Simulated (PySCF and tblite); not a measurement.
The numbers below are computed, except where a source is named.
C₅H₈, numbered as in [CH:1]#[C:2][CH2:3][CH2:4][CH3:5]. Geometries PBE0-D3(BJ)/def2-SVP; weights from PBE0-D3(BJ)/def2-TZVP energies and GFN2-xTB thermal corrections, with symmetry numbers and mirror pairs. Conformers within 4 kcal/mol (GFN2-xTB free energy) were kept, 7 at most. GIAO shieldings: PBE0/pcSseg-1. Shifts are against TMS (¹H), TMS (¹³C) at the same level. (PySCF 2.14, tblite 0.8.)

Torsions listed: C2–C3–C4–C5. Of a mirror pair one member is shown.

```json
{"conformer": "1", "shape": "-63°", "point group": "C1", "mirror pair": "yes", "ΔE(DFT)": "0.00", "Δ(G−E) at 298.15 K": "0.00", "δ H3 (ppm)": "2.16"}
{"conformer": "2", "shape": "180°", "point group": "Cs", "mirror pair": "no", "ΔE(DFT)": "0.09", "Δ(G−E) at 298.15 K": "-0.04", "δ H3 (ppm)": "1.97"}
```

Energies in kcal/mol; the thermal term leaves out symmetry numbers and mirror images.

Task: Work out the weights at 298.15 K and the ¹H shift of H3 under fast exchange.

Result: RT = 0.592 kcal/mol. Each conformer gets RT ln(σ/g), with σ the rotational symmetry number and g = 2 for a mirror pair: 1: σ = 1, g = 2, G = 0.00 + 0.00 − 0.41 = -0.41, 0.00 above the lowest, exp(−ΔG/RT) = 1.000; 2: σ = 1, g = 1, G = 0.09 − 0.04 + 0.00 = 0.05, 0.46 above the lowest, exp(−ΔG/RT) = 0.458. The sum is 1.458, so the weights are 68.6, 31.4 %. The averaged shift is 2.10 ppm. At 298.15 K the leading conformer alone gives 2.16 ppm and bare DFT energies give 2.07 ppm.

The run behind this (13 atoms in its input) took 38 s on one thread of AMD EPYC 9R45. The host was shared with other jobs.
